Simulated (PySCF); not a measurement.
**One shape, several levels: singlet BHSCl+**

Wanted: a comparison of 4 runs (PBE0/STO-3G, wB97X-V/STO-3G, CCSDTQ/STO-3G, NEVPT2(2,2)/STO-3G) of singlet BHSCl+. 

Program for the calculation: PySCF 2.14.0.

4 further runs of the same task are left out: 3 that didn't finish, 1 set aside as unsound or not needed.

### 1 Starting point

The species is BHSCl+ (4 atoms), meant as a singlet with charge +1. SMILES of the parent species: `S[B]Cl`. The coordinates come from a PBE0-D4/def2-TZVP relaxation. That shape belongs to the parent species and isn't relaxed for this state.

Bond lengths: S1–B2 1.766 Å, B2–Cl3 1.722 Å, S1–H4 1.344 Å. Angles: S1–B2–Cl3 124.8°, B2–S1–H4 96.3°.

### 2 The energy at PBE0/STO-3G (run 1)

job.py

```python
from pyscf import gto, dft

molecule = gto.Mole()
molecule.atom = '''
S      1.070341    -1.491183     1.004200
B     -0.566162     0.898943    -0.653467
Cl    -3.806097     1.164071    -0.807480
H      3.406987    -0.685782     0.418385
'''
molecule.unit = 'bohr'
molecule.max_memory = 1860
molecule.verbose = 3
molecule.charge = 1
molecule.basis = 'sto-3g'
molecule.build()

calc0 = dft.RKS(molecule)
calc0.xc = 'pbe0'
calc0.conv_tol = 1e-10
calc0.grids.level = 5
calc0.kernel()
if not calc0.converged:
    calc0 = calc0.newton().run(calc0.mo_coeff, calc0.mo_occ)

e_tot = calc0.e_tot
print('Final energy', e_tot)
```

Started as:

```bash
OMP_NUM_THREADS=1 python job.py
```

Standard output:

```text
converged SCF energy = -873.555762542833
Final energy -873.5557625428332
```

Run time: 3.3 s. Hardware: 1 thread of Arm Neoverse V1, shared host; peak memory 0.22 GiB.

### 3 The energy at wB97X-V/STO-3G (run 2)

calc.py

```python
from pyscf import gto, dft

mol = gto.M(
    atom='''
S      1.070341    -1.491183     1.004200
B     -0.566162     0.898943    -0.653467
Cl    -3.806097     1.164071    -0.807480
H      3.406987    -0.685782     0.418385
''',
    spin=0,
    unit='bohr',
    basis='sto-3g',
    charge=1,
    max_memory=1860,
    verbose=3,
)

myscf = dft.RKS(mol)
myscf.xc = 'wb97x-v'
myscf.nlcgrids.level = 1
myscf.conv_tol = 1e-10
myscf.grids.level = 5
myscf.kernel()
if not myscf.converged:
    myscf = myscf.newton().run(myscf.mo_coeff, myscf.mo_occ)

e_final = myscf.e_tot
print('E = %.10f Eh' % e_final)
```

Started as:

```bash
OMP_NUM_THREADS=1 python calc.py
```

Standard output:

```text
converged SCF energy = -873.743649657241
E = -873.7436496572 Eh
```

Wall time 19 s (1 thread of Arm Neoverse V1, shared host); peak memory 0.22 GiB.

Run 3 isn't shown in full; the table further down has it.

### 4 A single-point energy at NEVPT2(2,2)/STO-3G (run 4)

run.py

```python
import numpy
from pyscf import gto, scf, mp, mcscf, mrpt

mol = gto.M(
    atom='''
S      1.070341    -1.491183     1.004200
B     -0.566162     0.898943    -0.653467
Cl    -3.806097     1.164071    -0.807480
H      3.406987    -0.685782     0.418385
''',
    charge=1,
    verbose=4,
    max_memory=1860,
    unit='bohr',
    basis='sto-3g',
)

mf = mol.RHF()
mf.conv_tol = 1e-10
mf.kernel()
if not mf.converged:
    mf = mf.newton().run(mf.mo_coeff, mf.mo_occ)

pt = mp.MP2(scf.addons.convert_to_uhf(mf)).run()
noons, natorbs = mcscf.addons.make_natural_orbitals(pt)
print('natural occupations', numpy.round(noons[:40], 4))
cas = mcscf.CASSCF(mf, 2, 2)
cas.fix_spin_(ss=0.0)
cas.natorb = True
cas.kernel(natorbs)
e_pt2 = mrpt.NEVPT(cas).kernel()
e_tot = cas.e_tot + e_pt2
print('E = %.10f Eh' % e_tot)
```

Started as:

```bash
OMP_NUM_THREADS=1 python run.py
```

Standard output:

```text
PySCF version 2.14.0

[... 60 lines left out ...]
converged SCF energy = -872.460273914215
[... 56 lines left out ...]
1-step CASSCF converged in   4 macro ( 45 JK  13 micro) steps
[... 12 lines left out ...]
CASSCF energy = -872.479366385354
[... 24 lines left out ...]
Nevpt2 Energy = -0.084972779911220
E = -872.5643391653 Eh
```

It took 1.1 s on 1 thread of Arm Neoverse V1, shared host; peak memory 0.12 GiB.

### 5 Overview of the runs

```
run               level  nlc grid  integration grid  energy (Eh)  HOMO energy (eV)  LUMO energy (eV)  HOMO–LUMO gap (eV)  wall time
  1         PBE0/STO-3G         –                 5  -873.555763            -13.63             -9.25                4.38      3.3 s
  2      wB97X-V/STO-3G         1                 5  -873.743650            -15.93             -6.98                8.95       19 s
  3       CCSDTQ/STO-3G         –                 –  -872.590088            -16.33             -5.21               11.12       33 s
  4  NEVPT2(2,2)/STO-3G         –                 –  -872.564339            -16.33             -5.21               11.12      1.1 s
```

### 6 What came out

```
                                    quantity          value
                         run 4: total energy  -872.56434 Eh
  run 4: HOMO energy (Hartree–Fock orbitals)      -16.33 eV
  run 4: LUMO energy (Hartree–Fock orbitals)       -5.21 eV
run 4: HOMO–LUMO gap (Hartree–Fock orbitals)       11.12 eV
```

Totals of different functionals can't be ranked against each other. In runs 1, 2, 3, 4 the basis is minimal, so the values are rough. All runs together took 56 s, the longest 33 s.
